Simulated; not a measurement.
# Which method gave which barrier?

Saddle point of CH$_{4}$N$_{2}$O, singlet (CH₄N₂O ([NH][C]([NH2])[OH]) → CH₄N₂O ([NH][C]([NH2])[OH]); bonds formed: H1–N5; bonds broken: H1–N2), PBE0-D4/def2-TZVP structure:

H1  (-0.299, -1.123, 0.883)
N2  (-0.318, -1.195, -0.446)
C3  (0.004, 0.045, -0.167)
O4  (0.249, 0.984, -1.078)
N5  (0.046, 0.151, 1.155)
H6  (-0.031, -1.626, -1.314)
H7  (0.612, 1.761, -0.640)
H8  (-0.262, 1.002, 1.608)
(Å)

Basis: def2-TZVPP, with def2-QZVPP for the basis limit; cores frozen in the correlated methods. Extrapolation: Hartree–Fock as exp(−7.88 √X), correlation as X^−2.97. Four methods, as single points on the PBE0-D4 structures, gave these electronic barriers from the start structure: 37.93, 46.03, 53.01, 61.09 kcal/mol.

(1) The methods were, in alphabetical order, BHLYP-D4, HF, PBE0-D4, SPW92. Which gave which? (Judge from chemistry; the calculation decides.)

No T1 diagnostic of these runs exceeds 0.016.

## Answers

(1) By the calculation: SPW92 37.93; PBE0-D4 46.03; BHLYP-D4 53.01; HF 61.09 kcal/mol. For comparison, CCSD(T) at an estimated basis limit (MP2 extrapolated from triple and quadruple zeta, plus CCSD(T) − MP2 in triple zeta) gives 48.65 kcal/mol.

Labels in which every atom is bracketed show which atoms are joined, not bond orders.

For scale, one of the runs: CCSD(T)/def2-TZVPP, 180 basis functions, launched by `dft run in.yaml --threads 2 --pin off --events-out ev --progress --plain --max-ram 4352MiB`. The run took 61 s on 2 CPU threads of an Arm Neoverse V1 (shared host), with 1.9 GiB of host memory at its peak.
